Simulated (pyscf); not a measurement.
HO–Zr(OH)(OH)–Cl + H₂ → H₂O + HO–ZrH(OH)–Cl (four-centre exchange; singlet surface; O–Zr, H–H broken, H–O, H–Zr formed). Single points on ωB97X-D3(BJ)/def2-SVP structures (PySCF, gas phase). Energies in kcal/mol from the separated reactants.

```json
[
 {"level": "PBE/def2-TZVP", "barrier": "___", "reaction energy": "+36.0"},
 {"level": "r²SCAN/def2-TZVP", "barrier": "29.5", "reaction energy": "+38.5"},
 {"level": "PBE0-D3(BJ)/def2-TZVP", "barrier": "28.9", "reaction energy": "+35.5"},
 {"level": "M06-2X/def2-TZVP", "barrier": "33.1", "reaction energy": "+37.9"},
 {"level": "ωB97M-D3(BJ)/def2-TZVP", "barrier": "32.2", "reaction energy": "+35.8"},
 {"level": "HF/def2-TZVP", "barrier": "___", "reaction energy": "___"}
]
```

Q: What belongs in the gaps?

A: 
- PBE/def2-TZVP, barrier: 28.1
- HF/def2-TZVP, barrier: 43.9
- HF/def2-TZVP, reaction energy: +33.5

On the product side the descent ends in an adduct with a O–Zr contact, lower in energy than both the saddle and the separated products at ωB97X-D3(BJ)/def2-TZVP. At PBE, r²SCAN, PBE0-D3(BJ), M06-2X, ωB97M-D3(BJ) the saddle lies under the separated products, which points to a path from their complex (located at ωB97X-D3(BJ) alone), and parting the products costs more than the saddle. What is counted as broken (O–Zr) persists as a longer contact in the product adduct; parting that adduct is a step of its own. At the saddle there is also a short H–Zr contact that neither side keeps. One saddle was located; it need not be the lowest between these sides. Elements past Kr carry the def2 core potentials, without spin-orbit coupling.
